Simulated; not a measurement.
# Pt3Rh: from a trial structure to a relaxed crystal

Method: DFT PBE, scalar-relativistic, plane waves, PAW. Cutoff 420 eV, Γ-centred k mesh, Gaussian smearing, no spin polarisation in the final step.

The start puts Pt3Rh on the BiF3 (D0_3) structure type (Fm-3m, No. 225), with Rh in place of Bi, Pt in place of F, at a guessed volume.

```
Rh Pt
1.0
     0.00000    3.18015    3.18015
     3.18015    0.00000    3.18015
     3.18015    3.18015    0.00000
Rh Pt
1 3
Direct
  0.00000 0.00000 0.00000
  0.50000 0.50000 0.50000
  0.25000 0.25000 0.25000
  0.75000 0.75000 0.75000
```

Cell and atoms relax at zero pressure; the relaxation can't lower the symmetry of the start. After a coarse first stage the cell is made exact in the group found at 0.06 Å.

Energies over the elements count from the elements' standard structures at the same level, with no empirical corrections.

**Question.** Describe the relaxed structure.

**Answer.** It keeps Fm-3m (No. 225). The result has the BiF3 (D0_3) structure. Conventional cell: a = 6.283 Å. Around Rh lie 8 Pt at 2.72 Å and 6 Pt at 3.14 Å; around Pt on Wyckoff site b (1 atom of the primitive cell) lie 8 Pt at 2.72 Å and 6 Rh at 3.14 Å; around Pt on Wyckoff site c (2 atoms of the primitive cell) lie 4 Pt at 2.72 Å, 4 Rh at 2.72 Å and 6 Pt at 3.14 Å.

```cif
data_structure
_symmetry_space_group_name_H-M 'Fm-3m'
_symmetry_Int_Tables_number 225
_cell_length_a 6.2834
_cell_length_b 6.2834
_cell_length_c 6.2834
_cell_angle_alpha 90.000
_cell_angle_beta 90.000
_cell_angle_gamma 90.000
_cell_volume 248.07
loop_
_atom_site_label
_atom_site_type_symbol
_atom_site_symmetry_multiplicity
_atom_site_Wyckoff_symbol
_atom_site_fract_x
_atom_site_fract_y
_atom_site_fract_z
_atom_site_occupancy
Rh1 Rh 4 a 0.00000 0.00000 0.00000 1
Pt1 Pt 4 b 0.50000 0.00000 0.00000 1
Pt2 Pt 8 c 0.25000 0.75000 0.75000 1
```

**Question.** What are its volume, energy, density and gap?

**Answer.** The volume per atom is 15.50 Å³ and the density is 18.43 g/cm³. The energy over the elements is 0.16 eV/atom. The gap on the 12×12×12 mesh is 0 eV (a metal).

The final run used a 12×12×12 mesh on its 4-atom cell and 0.10 eV smearing. The k mesh leaves about 4 meV/atom of noise in metals. Spin–orbit coupling is left out. Symmetry constrained the relaxation, so the result can be a saddle point.

Cost: 3 runs of about 0.75 core-minutes in all, on Arm Neoverse V2 (shared hosts).